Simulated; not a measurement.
## What each rung costs, and what it gives

The pair of C₂H₄ (SMILES C=C, atoms 1–6) and HCN (SMILES C#N, atoms 7–9), both closed shells, in one local arrangement (a lower one may exist), relaxed at PBE0-D4/def2-TZVP:

```
9
angstrom
C 0.2528 0.7638 -1.1178
C -0.3203 -0.4192 -1.2839
H -0.3335 1.6655 -0.9750
H 1.3313 0.8808 -1.1299
H 0.2657 -1.3191 -1.4385
H -1.3991 -0.5343 -1.2846
C 0.0668 -0.3428 2.3862
N 0.1024 -0.4998 3.5210
H 0.0337 -0.1950 1.3224
```

Interaction energies are counterpoise-corrected; the time is that of the whole pair.

Computed with an electronic-structure code (basis: as named in each row); correlated methods freeze the cores. B3LYP uses VWN-RPA correlation. Extrapolation: Hartree–Fock as exp(−7.88 √X), correlation as X^−2.97.

Times are rough, for one single point on 4 threads of a shared host (Arm Neoverse V1).

The estimate by CCSD(T) at an estimated basis limit (MP2 extrapolated from triple and quadruple zeta, plus CCSD(T) − MP2 in triple zeta) is -10.0 kJ/mol.

```json
{"method": "HF", "basis": "STO-3G", "time (s)": "under 1", "interaction energy (kJ/mol)": "-0.1", "method less estimate": "9.8"}
{"method": "PBE-D4", "basis": "STO-3G", "time (s)": "under 1", "interaction energy (kJ/mol)": "-8.1", "method less estimate": "1.9"}
{"method": "SPW92", "basis": "def2-SVP", "time (s)": "under 1", "interaction energy (kJ/mol)": "-15.2", "method less estimate": "-5.3"}
{"method": "B3LYP-D4", "basis": "6-31G", "time (s)": "under 1", "interaction energy (kJ/mol)": "-12.3", "method less estimate": "-2.3"}
{"method": "PBE-D4", "basis": "def2-SVP", "time (s)": "under 1", "interaction energy (kJ/mol)": "-11.3", "method less estimate": "-1.3"}
{"method": "PBE0-D4", "basis": "def2-SVP", "time (s)": "under 1", "interaction energy (kJ/mol)": "-11.4", "method less estimate": "-1.4"}
{"method": "revPBE-D4", "basis": "def2-TZVPPD", "time (s)": "1", "interaction energy (kJ/mol)": "-9.8", "method less estimate": "0.1"}
{"method": "CCSD(T)", "basis": "def2-SVP", "time (s)": "1", "interaction energy (kJ/mol)": "-5.2", "method less estimate": "4.7"}
{"method": "BLYP-D4", "basis": "def2-TZVPPD", "time (s)": "2", "interaction energy (kJ/mol)": "-9.3", "method less estimate": "0.7"}
{"method": "PBE-D4", "basis": "def2-TZVPPD", "time (s)": "2", "interaction energy (kJ/mol)": "-11.5", "method less estimate": "-1.5"}
{"method": "wB97M-V", "basis": "def2-SVP", "time (s)": "2", "interaction energy (kJ/mol)": "-10.1", "method less estimate": "-0.1"}
{"method": "B3LYP-D4", "basis": "def2-TZVPPD", "time (s)": "3", "interaction energy (kJ/mol)": "-10.4", "method less estimate": "-0.4"}
{"method": "HSE06-D4", "basis": "def2-TZVPPD", "time (s)": "3", "interaction energy (kJ/mol)": "-11.8", "method less estimate": "-1.8"}
{"method": "r2SCAN-D4", "basis": "def2-TZVPPD", "time (s)": "3", "interaction energy (kJ/mol)": "-10.2", "method less estimate": "-0.2"}
{"method": "PBE0-D4", "basis": "def2-TZVPPD", "time (s)": "3", "interaction energy (kJ/mol)": "-11.7", "method less estimate": "-1.8"}
{"method": "B2PLYP", "basis": "def2-TZVPPD", "time (s)": "4", "interaction energy (kJ/mol)": "-7.9", "method less estimate": "2.0"}
{"method": "B97M-V", "basis": "def2-TZVPPD", "time (s)": "5", "interaction energy (kJ/mol)": "-10.1", "method less estimate": "-0.1"}
{"method": "wB97X-V", "basis": "def2-TZVPPD", "time (s)": "6", "interaction energy (kJ/mol)": "-10.4", "method less estimate": "-0.5"}
{"method": "wB97M-V", "basis": "def2-TZVPPD", "time (s)": "6", "interaction energy (kJ/mol)": "-10.3", "method less estimate": "-0.4"}
{"method": "MP2", "basis": "def2-QZVPPD", "time (s)": "19", "interaction energy (kJ/mol)": "-10.4", "method less estimate": "-0.4"}
{"method": "CCSD(T)", "basis": "def2-TZVPPD", "time (s)": "67", "interaction energy (kJ/mol)": "-9.1", "method less estimate": "0.8"}
```

T1 diagnostic: at most 0.015.
